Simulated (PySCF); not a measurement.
Calibrating a computed proton affinity (−ΔH)

Level of theory: ωB97X-D3(BJ)/def2-TZVP single points in PySCF, grid level 2; every species was optimised with PBE0-D3(BJ)/def2-SVP. Zero-point and thermal terms (298.15 K, 1 bar) come from unscaled PBE0-D3(BJ)/def2-SVP harmonic frequencies, with soft modes damped to free rotors in the entropy.

```
                                molecule  computed / kJ/mol  measured / kJ/mol
2,3-butanedione, `CC(=O)C(C)=O` (C4H6O2)                776                802
                  ethanol, `CCO` (C2H6O)                785                777
             1-butanol, `CCCCO` (C4H10O)                796                  ?
           dimethyl ether, `COC` (C2H6O)                797                792
                         `CCC=O` (C3H6O)                799                786
         acetic acid, `CC(=O)O` (C2H4O2)                801                784
                         `OCCO` (C2H6O2)                811                816
```

**Question.** Fit a straight line to the complete rows and predict the measured value of 1-butanol, `CCCCO` (C4H10O).

**Answer.** measured = 512.2 + 0.353·computed (6 points, rms 12 kJ/mol, correlation 0.311). At 796 this gives 793 kJ/mol; the measured value is 789 kJ/mol, so the fit is off by 4. The points scatter widely, so the line says little.

Measured values: NIST Chemistry WebBook, evaluated or the median of agreeing entries.

2,3-butanedione: the gap is larger than usual, and may come from another state, site, conformer or species, from the functional or basis, or from an outlying measurement.

(1-butanol) Run with `OMP_NUM_THREADS=1 python redox_run.py task.json out` on 1 thread of Arm Neoverse V2, a shared host. Structures, frequencies and single points: 12 min of wall time.
